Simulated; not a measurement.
Input for the program: R-CCSD(T)/aug-cc-pVDZ on C2H3N (SMILES CC#N) with ghost functions, monomers drawn apart or pushed together.

Input:
```yaml
crystal:
  periodic: [false, false, false]
  atoms:
    - {symbol: C, position_ang: [0.73404471, -0.04891211, 5.70253355]}
    - {symbol: C, position_ang: [-0.17739609, 1.01138868, 5.30590064]}
    - {symbol: N, position_ang: [-0.89641955, 1.84686971, 4.97926832]}
    - {symbol: H, position_ang: [1.08178562, -0.57337895, 4.81319707]}
    - {symbol: H, position_ang: [1.59190769, 0.37162381, 6.22788221]}
    - {symbol: H, position_ang: [0.22678289, -0.75256908, 6.36304397]}
basis:
  gaussian:
    orbitals: aug-cc-pVDZ
    ghost_atoms:
      - {symbol: C, position_ang: [0.37294261, 0.59248336, -0.17772554]}
      - {symbol: F, position_ang: [1.16322483, -0.29152224, 0.56562076]}
      - {symbol: H, position_ang: [-0.17778043, 1.22592879, 0.51524117]}
      - {symbol: H, position_ang: [1.03059958, 1.19012706, -0.80904037]}
      - {symbol: H, position_ang: [-0.31110324, 0.00621348, -0.79144142]}
magnetization: {spin_polarized: false}
correlation: {method: ccsd_t, electrons: outside_noble_gas}
scf: {lower_state_search: off}
```

The head of its log:

```
WARN dft: RAYON_NUM_THREADS=2 ignored (pool sized by the plan → 2); use --threads N
Functional definition: HF
these checks for a lower state are left out or cut short: stability, starts, cluster_reference, orbital_swaps, neighbouring_geometries, increment
integrals: 0.52 GiB planned
1462 factors; integrals over basis functions are off by at most 7.3e-4 eV
mean field: 0.42 GiB planned
mean field evaluation 1: about -3587.7134 eV, gradient 3.1e1 eV
mean field evaluation 2: about -3587.7157 eV, gradient 3.1e1 eV
mean field evaluation 4: about -3590.2940 eV, gradient 4.6e0 eV
mean field evaluation 8: about -3590.3689 eV, gradient 2.8e-4 eV
mean field -3590.36892186 eV, -131.9436242387 hartree, gradient 8.9e-7 eV, S^2 0.000000; 0 other end points of the search recorded, 0 dependent functions left out
3 core orbitals not correlated
reference -3590.36892186 eV, -131.9436242387 hartree; 8, 8 occupied and 158, 158 virtual orbitals, 1462 factors
```

Predict the final total energy.

-132.4202 hartree (reference determinant -131.9436, T1 diagnostic 0.012).
